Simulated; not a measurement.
The cluster C4H. The state is a doublet with charge 0. Geometry PBE0-D4/def2-TZVP, that of the charge +1 singlet; atoms count from 1.

```xyz
5

C    -0.880   -0.206   -1.415
C    -0.682   -0.562    0.014
C     0.249    0.458   -0.714
C     0.371    0.088    0.599
H     0.942    0.222    1.516
```

The structure comes from a short search, and lower isomers may exist.

(1) Estimate the Mulliken populations from the PBE0/def2-TZVP orbitals of the program.

(2) Where does the spin sit?

(3) And the Mayer bond orders between heavy atoms (over 0.3)?

Results:

(1) 
```
atom  charge (e)  spin (α − β)
  C1       -0.23          0.61
  C2        0.05         -0.07
  C3        0.05         -0.07
  C4       -0.08          0.57
  H5        0.21         -0.03
```
Mulliken values depend strongly on the basis.

(2) Summed by element: C 1.03, H -0.03, of 1 unpaired in all. Largest on single atoms: C1 0.61, C4 0.57, C2 -0.07.

(3) C1–C2 1.03 (1.49 Å); C1–C3 1.03 (1.49 Å); C2–C3 1.02 (1.56 Å); C2–C4 1.18 (1.37 Å); C3–C4 1.18 (1.37 Å).
